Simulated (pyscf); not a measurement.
Elementary routes open to Cl–AlH–Cl + H₂C=CH₂ in the gas phase (singlet surface):
A. H₃C–CH₂–Al(Cl)–Cl (Al–H broken; Al–C, C–H formed)
B. Cl–CH₂–CH₂–AlH–Cl (Al–Cl broken; C–Cl, Al–C formed)

PySCF, gas phase, ωB97X-D3(BJ)/def2-SVP geometries.

Task: Rank the routes by free-energy barrier at 1200 K, lowest first, for ωB97M-D3(BJ)/def2-TZVP energies (ideal gas, 1 atm, RRHO with modes under 100 cm⁻¹ raised to 100, one conformer, R ln 2 for rigid chiral ones).

Result: A (2.22 eV), B (2.64 eV)

Route A is the fastest of these, ahead of the next by 0.42 eV. The most stable products are those of A (ΔG = +0.38 eV), so kinetics and thermodynamics agree. At 298 K A is still the fastest. A: On the reactant side the descent ends in a bound adduct, 0.65 eV under the separated species and 0.76 eV under the saddle at ωB97X-D3(BJ)/def2-TZVP. On the product side the descent stops at the product with its methyl group still eclipsed (not a separate stable conformer), 0.15 eV over the lowest minimum found and 1.59 eV under the saddle at ωB97X-D3(BJ). B: On the reactant side the descent ends in a bound adduct, 0.65 eV under the separated species and 1.11 eV under the saddle at ωB97X-D3(BJ)/def2-TZVP. Only these routes are compared; each barrier is that of the saddle found, and lower ones may exist.
